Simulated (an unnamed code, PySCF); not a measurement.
Molecule: C4H11Si, net charge 0, doublet state. It need not be the lowest isomer of its formula. 
Geometry from a B3LYP-D3(BJ)/def2-TZVP (unnamed code) optimisation:
SMILES: CC(C)([SiH3])[CH2]
```xyz
16

C     -0.6486     1.4244     0.5922
C     -0.3447     0.0159     0.2679
C      0.0417    -0.7907     1.5191
C     -1.5048    -0.6646    -0.4780
Si     1.1732     0.0932    -0.9026
H     -0.1325     1.9290     1.3980
H     -1.2659     2.0214    -0.0656
H     -0.8113    -0.8556     2.2004
H      0.8655    -0.3217     2.0606
H      0.3431    -1.8076     1.2598
H     -1.2404    -1.6785    -0.7851
H     -1.7915    -0.1051    -1.3705
H     -2.3818    -0.7276     0.1722
H      0.8311     0.8647    -2.1206
H      1.5867    -1.2776    -1.3094
H      2.3103     0.7441    -0.2104
```
Charge 0, spin multiplicity 2.


Wanted: enthalpy of formation at 298 K (from the atomisation energy, B3LYP-D3(BJ)/def2-TZVP harmonic zero-point and thermal terms from PySCF, and the atoms' enthalpies of formation in the G2/97 table, which holds older values for B and Si; no spin-orbit terms, and no core term in the frozen-core levels), in kcal/mol. Cores are frozen in the correlated levels unless marked. Open shells are spin-unrestricted. Spin-orbit coupling is left out. Non-relativistic. The coupled-cluster limit lacks core correlation, which all-electron functionals hold. Basis-set limits of correlation are two-point, X^-3; Hartree-Fock from the larger set. The bracket is a focal-point correction in the basis named.

| level | program | enthalpy of formation at 298 K (kcal/mol) |
|---|---|---|
| r2SCAN-D3(BJ)/def2-TZVPD | unnamed code + dftd3 | 22.1 |
| B97M-V/def2-TZVPD | unnamed code | 25.5 |
| PBE0/def2-TZVPD | unnamed code | 28.9 |
| B2GP-PLYP-D3(BJ)/def2-TZVPD | unnamed code + dftd3 | 43.2 |

Q: Estimate the value at RI-MP2/CBS(cc-pV(T+d)Z,cc-pV(Q+d)Z)+[CCSD(T)-MP2]/cc-pV(T+d)Z as computed with the unnamed code.

A: 26.6 kcal/mol
